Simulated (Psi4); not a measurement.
# B2PLYP/def2-TZVPD (density fitting, density fitting for correlation, sweep point 4) run of C2H3P (SMILES C1=CP1)

Aim: the vertical singlet–triplet gap of C2H3P at B2PLYP/def2-TZVPD (density fitting, density fitting for correlation, sweep point 4), from 2 runs. 

Program for the calculation: Psi4 1.11.

### 1 The system as given

The species is C2H3P (6 atoms), typed as a singlet with charge 0. SMILES: `C1=CP1`. The shape comes from GFN2-xTB, which is rough for such elements, and wasn't checked as a minimum.

Bond lengths: C1–C2 1.305 Å, C1–P3 1.840 Å, C2–P3 1.840 Å, C1–H4 1.067 Å, C2–H5 1.067 Å, P3–H6 1.423 Å. Angles: C1–C2–P3 69.2°, C2–C1–P3 69.2°, C1–P3–C2 41.5°, C1–C2–H5 145.9°, P3–C2–H5 144.8°, C2–C1–H4 145.7°, P3–C1–H4 145.0°, C1–P3–H6 97.8°, C2–P3–H6 97.8°.

### 2 The energy at B2PLYP/def2-TZVPD (density fitting, density fitting for correlation, sweep point 4)

The input, calc.dat:

```
memory 1600 mb

molecule system {
  0 1
  C     -0.603620    -0.486470    -0.205780
  C      0.359900     0.263320    -0.666110
  P      0.787230    -0.401010     0.995240
  H     -1.559280    -0.915650    -0.406320
  H      0.708250     0.847980    -1.487300
  H      0.307520     0.691820     1.770270
  symmetry c1
}

set puream true
set scf_type df
set dft_radial_points 99
set dft_spherical_points 590
set num_frozen_docc 7

energy_value = energy('b2plyp/def2-TZVPD')
```

Run with:

```console
$ psi4 -i calc.dat -o calc.out -n 1
```

calc.out, cut to the lines that bear on the results:

```text
[...]
  Running in c1 symmetry.
[...]
  Nuclear repulsion =   89.480762146883166
[...]
  Multiplicity = 1
[...]
  Nalpha       = 15
  Nbeta        = 15
[...]
   @DF-RKS iter   2:  -418.81620643763080   -3.52062e-03   3.62233e-03 DIIS/ADIIS
[...]
   @DF-RKS iter   6:  -418.96909167814499   -7.53395e-06   3.25349e-06 DIIS
[...]
  @DF-RKS Final Energy:  -418.96909202467748
[...]
    Number of basis functions: 385
[...]
```

Run time: 14 s. Hardware: 1 thread of Intel Xeon Platinum 8488C (Sapphire Rapids), shared host; peak memory 0.92 GiB.

### 3 The triplet

The input, c2h3p.in:

```
memory 1.6 GB

molecule geom {
  0 3
  C     -0.603620    -0.486470    -0.205780
  C      0.359900     0.263320    -0.666110
  P      0.787230    -0.401010     0.995240
  H     -1.559280    -0.915650    -0.406320
  H      0.708250     0.847980    -1.487300
  H      0.307520     0.691820     1.770270
  symmetry c1
}

set {
  basis def2-TZVPD
  reference uks
  puream true
  scf_type df
  dft_radial_points 99
  dft_spherical_points 590
  num_frozen_docc 7
  maxiter 150
}

e = energy('b2plyp')
```

Run with:

```console
$ psi4 c2h3p.in c2h3p.out -n 1
```

c2h3p.out, cut to the lines that bear on the results:

```text
[...]
  Running in c1 symmetry.
[...]
  Nuclear repulsion =   89.480762146883166
[...]
  Multiplicity = 3
[...]
  Nalpha       = 16
  Nbeta        = 14
[...]
   @DF-UKS iter   1:  -418.43366838833094    1.19489e-01   5.77195e-03 DIIS/ADIIS
[...]
   @DF-UKS iter  13:  -418.83094609969794   -3.75167e-07   7.28999e-07 DIIS
[...]
   @S^2 Expected:                2.000000000E+00
[...]
```

It took 34 s on 1 thread of Intel Xeon Platinum 8488C (Sapphire Rapids), shared host; peak memory 0.92 GiB.

### 4 What came out

Level: B2PLYP/def2-TZVPD (density fitting, density fitting for correlation, sweep point 4), 7 core orbitals frozen.

| quantity | value |
| --- | --- |
| singlet: total energy | -419.12227 Eh |
| singlet: HOMO energy (SCF part's orbitals) | -7.74 eV |
| singlet: LUMO energy (SCF part's orbitals) | 0.86 eV |
| singlet: HOMO–LUMO gap (SCF part's orbitals) | 8.60 eV |
| triplet: total energy | -418.97387 Eh |
| triplet: HOMO energy (SCF part's orbitals) (highest over α and β) | -4.57 eV |
| triplet: LUMO energy (SCF part's orbitals) (lowest over α and β) | -2.78 eV |
| triplet: ⟨S²⟩ | 2.024 |
| vertical energy of the triplet above the singlet | 4.038 eV |

In words: At this shape the triplet lies 4.04 eV (390 kJ/mol) above the singlet.
